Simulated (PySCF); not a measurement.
Isomers of C5H8O, one GFN2-xTB conformer each. Single-point energies are computed at PBE0/pcSseg-1 (PySCF, gas phase, no added dispersion term), electronic only.

```
              SMILES  GFN2-xTB relative energy (kcal/mol)
        C=C(C)C(C)=O                                 27.6
          C=C(C=O)CC                                 34.5
      C[C@@H]1CCC1=O                                 16.6
           O=C1CCCC1                                  0.0
           C1=COCCC1                                 12.2
          C=C/C=C\CO                                 47.2
C1C[C@@H]2O[C@@H]2C1                                 10.9
   CO[C@]12C[C@H]1C2                                 57.6
            C=CCOC=C                                 47.7
```

Conformers: `[CH2:1]=[C:2]([CH3:3])[C:4]([CH3:5])=[O:6]` with C1–C2–C4–C5 -179°; `[CH2:1]=[C:2]([CH:3]=[O:4])[CH2:5][CH3:6]` with C1–C2–C3–O4 -179°, C1–C2–C5–C6 -101°; `[O:1]=[C:2]1[CH2:3][CH2:4][CH2:5][CH2:6]1` with O1–C2–C3–C4 168°, C2–C3–C4–C5 31°, C3–C4–C5–C6 -38°, C4–C5–C6–C2 31°; `[CH:1]1=[CH:2][O:3][CH2:4][CH2:5][CH2:6]1` with C1–C2–O3–C4 -10°, C2–O3–C4–C5 42°, O3–C4–C5–C6 -61°, C4–C5–C6–C1 46°; `[CH2:1]=[CH:2]/[CH:3]=[CH:4]\[CH2:5][OH:6]` with C1–C2–C3–C4 179°, C3–C4–C5–O6 176°, C4–C5–O6–H -57°; `[CH2:1]1[CH2:2][C@@H:3]2[O:4][C@@H:5]2[CH2:6]1` with C6–C1–C2–C3 30°, C1–C2–C3–O4 45°, C2–C3–O4–C5 -98°, C3–O4–C5–C6 98°; `[CH3:1][O:2][C@:3]12[CH2:4][C@H:5]1[CH2:6]2` with C1–O2–C3–C4 -92°; `[CH2:1]=[CH:2][CH2:3][O:4][CH:5]=[CH2:6]` with C1–C2–C3–O4 -137°, C2–C3–O4–C5 -179°, C3–O4–C5–C6 0°.

What does PBE0/pcSseg-1 give for the same structures?

```
              SMILES  PBE0/pcSseg-1 E (Eh)  PBE0/pcSseg-1 (kcal/mol)  GFN2-xTB (kcal/mol)  point group
           O=C1CCCC1            -270.22621                       0.0                  0.0           C2
        C=C(C)C(C)=O            -270.19886                      17.2                 27.6            –
      C[C@@H]1CCC1=O            -270.19792                      17.8                 16.6           C1
           C1=COCCC1            -270.19609                      18.9                 12.2           C1
          C=C(C=O)CC            -270.19295                      20.9                 34.5           C1
C1C[C@@H]2O[C@@H]2C1            -270.18871                      23.5                 10.9           Cs
          C=C/C=C\CO            -270.16234                      40.1                 47.2            –
            C=CCOC=C            -270.15327                      45.8                 47.7           C1
   CO[C@]12C[C@H]1C2            -270.11766                      68.1                 57.6           Cs
```

Both levels put the same isomer lowest; measured from each level's own lowest isomer, the values differ by up to 13.6 kcal/mol (C=C(C=O)CC: 34.5 against 20.9). As drawn, the lowest has a C=O bond, which the highest lacks; the highest has a three-membered ring, which the lowest lacks. Neighbours under 2.5 kcal/mol apart (C=C(C)C(C)=O and C[C@@H]1CCC1=O; C[C@@H]1CCC1=O and C1=COCCC1; C1=COCCC1 and C=C(C=O)CC) can change places with a better method, another conformer or zero-point energy.

Which frontier levels, dipoles and rotational constants go with these structures?

```tsv
SMILES	HOMO (eV, PBE0/pcSseg-1)	LUMO (eV)	dipole (D)	A, B, C (MHz)
O=C1CCCC1	-7.01	-0.45	3.06	6748, 3380, 2436
C=C(C)C(C)=O	-7.25	-1.47	3.07	4986, 3469, 2099
C[C@@H]1CCC1=O	-7.05	-0.62	2.88	4794, 3953, 2415
C1=COCCC1	-6.32	0.95	1.35	5253, 4798, 2740
C=C(C=O)CC	-7.52	-1.75	2.90	4188, 3479, 2139
C1C[C@@H]2O[C@@H]2C1	-7.54	1.57	1.95	5826, 4598, 3268
C=C/C=C\CO	-6.71	-0.98	1.55	14559, 1485, 1364
C=CCOC=C	-6.79	0.09	0.93	13736, 1666, 1540
CO[C@]12C[C@H]1C2	-6.93	1.71	0.90	7776, 2800, 2501
```

Timing: 9 timed runs behind this (PBE0/pcSseg-1 NMR shielding; inputs of 14 atoms) took 10 to 20 s of wall time each (median 12 s), on one thread of Arm Neoverse V1 (where recorded). Some hosts were shared with other jobs, which can slow a run.
